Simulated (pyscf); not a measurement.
`[OH2]` + `[OH][HfH]([OH])[Cl]` → `[OH][Hf]([OH])([OH])[Cl]` + `[H][H]`, a four-centre exchange (singlet surface; H–O, H–Hf broken, Hf–O, H–H formed). Optimised with ωB97X-D3(BJ)/def2-SVP in PySCF. Energies in eV from the separated reactants.

GFN2-xTB: tblite. 

**Question.** In single points GFN2-xTB puts the saddle at 0.65 eV and the reaction energy at +0.42 eV. Should these be trusted to within a few kcal/mol? Compare with ωB97M-D3(BJ)/def2-TZVP.

**Answer.** ωB97M-D3(BJ)/def2-TZVP gives ΔE‡ = -0.15 eV and ΔE = -1.52 eV. GFN2-xTB lies 0.80 eV over it in the barrier and 1.94 eV over it in the reaction energy, so on this step it does not hold to within 0.13 eV. ωB97M-D3(BJ)/def2-TZVP has limits of its own. On the reactant side the descent ends in an adduct with a Hf–O contact, 0.73 eV under the separated species and 0.47 eV under the saddle at ωB97X-D3(BJ)/def2-TZVP. At ωB97M-D3(BJ) the saddle lies under the separated reactants, which points to a path from their complex (located at ωB97X-D3(BJ) alone). What is counted as formed (Hf–O) is already present as a longer contact in the reactant adduct; forming that adduct is a step of its own. At the saddle there is also a short H–Hf contact that neither side keeps. At ωB97X-D3(BJ)/def2-TZVP the barrier from the zero used here is -0.26 eV. This is the saddle that the search found; another between the same sides may lie lower. In the def2 sets elements past Kr carry core potentials, without spin-orbit coupling.
